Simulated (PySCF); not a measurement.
# BNH4 (SMILES BN) at CISD/STO-6G

Aim: the vertical singlet–triplet gap of BNH4 at CISD/STO-6G, from 2 runs. Input form: a Python script.

The results are computed with PySCF 2.14.0.

5 further runs of the same task are left out: 5 set aside as unsound or not needed.

**1. Starting point**

BNH4: 6 atoms, total charge 0, spin state singlet. SMILES: `BN`. The shape is that of a PBE0-D4/def2-TZVP optimisation.

Bond lengths: B1–N2 1.385 Å, B1–H3 1.197 Å, B1–H4 1.197 Å, N2–H5 1.006 Å, N2–H6 1.006 Å. Angles: B1–N2–H5 123.2°, B1–N2–H6 123.2°, N2–B1–H3 119.0°, N2–B1–H4 119.0°, H5–N2–H6 113.5°, H3–B1–H4 122.0°.

**2. The energy at CISD/STO-6G**

Contents of calc.py:

```python
# BN
from pyscf import gto, ci

mol = gto.M(
    atom='''
B   -0.128200  -0.679600  -0.025600
N    0.146100   0.677400   0.010800
H    0.225800  -1.368000   0.887500
H   -0.712000  -1.128700  -0.969200
H   -0.121600   1.313700  -0.720800
H    0.632000   1.121400   0.771300
''',
    max_memory=1860,
    charge=0,
    verbose=3,
    basis='sto-6g',
)

mf = mol.RHF()
mf.conv_tol = 1e-10
mf.kernel()
if not mf.converged:
    mf = mf.newton().run(mf.mo_coeff, mf.mo_occ)

cisd = ci.CISD(mf, frozen=2)
cisd.kernel()
e_final = cisd.e_tot
print('Final energy', e_final)
```

Started as:

```bash
$ OMP_NUM_THREADS=1 python calc.py
```

The program printed:

```text
converged SCF energy = -81.2513589208123
E(RCISD) = -81.3656929760279  E_corr = -0.1143340552156333
Final energy -81.3656929760279
```

It took 0.52 s on 1 thread of Intel Xeon 6975P-C (Granite Rapids), shared host; peak memory 0.12 GiB.

**3. The triplet at the same level**

Contents of input.py:

```python
from pyscf import gto, ci

mol = gto.M(
    atom='''
B     -0.242263    -1.284258    -0.048377
N      0.276089     1.280100     0.020409
H      0.426700    -2.585145     1.677132
H     -1.345485    -2.132934    -1.831523
H     -0.229791     2.482533    -1.362115
H      1.194307     2.119139     1.457546
''',
    spin=2,
    unit='bohr',
    basis='sto-6g',
    verbose=3,
    max_memory=1860,
)

myscf = mol.UHF()
myscf.conv_tol = 1e-10
myscf.kernel()
if not myscf.converged:
    myscf = myscf.newton().run(myscf.mo_coeff, myscf.mo_occ)

cisd = ci.CISD(myscf, frozen=2)
cisd.kernel()
e_final = cisd.e_tot
print(f'total energy: {e_final:.8f} hartree')
```

Started as:

```bash
$ OMP_NUM_THREADS=1 python input.py
```

The program printed:

```text
WARN: HOMO 0.208328767833082 >= LUMO -0.285259591343899

converged SCF energy = -81.0080157577371  <S^2> = 2.0215167  2S+1 = 3.0143103
E(UCISD) = -81.09830410891936  E_corr = -0.09028835118223164
total energy: -81.09830411 hartree
```

It took 0.56 s on 1 thread of Intel Xeon 6975P-C (Granite Rapids), shared host; peak memory 0.12 GiB.

**4. Summary of results**

Level: CISD/STO-6G, 2 core orbitals frozen.

```
                                                           quantity         value
                                              singlet: total energy  -81.36569 Eh
                      singlet: dipole moment (Hartree–Fock density)        1.72 D
                       singlet: HOMO energy (Hartree–Fock orbitals)     -10.38 eV
                       singlet: LUMO energy (Hartree–Fock orbitals)       8.99 eV
                     singlet: HOMO–LUMO gap (Hartree–Fock orbitals)      19.37 eV
               singlet: correlation energy (2 core orbitals frozen)    -114.3 mEh
                                              triplet: total energy  -81.09830 Eh
                      triplet: dipole moment (Hartree–Fock density)        6.06 D
triplet: HOMO energy (Hartree–Fock orbitals) (highest over α and β)      -2.66 eV
 triplet: LUMO energy (Hartree–Fock orbitals) (lowest over α and β)       3.10 eV
               triplet: correlation energy (2 core orbitals frozen)     -90.3 mEh
                         triplet: ⟨S²⟩ of the reference determinant         2.022
                   vertical energy of the triplet above the singlet      7.276 eV
```

In words: At this shape the triplet lies 7.28 eV (702 kJ/mol) above the singlet. In a minimal basis such a difference can be off by several eV, whatever the method.
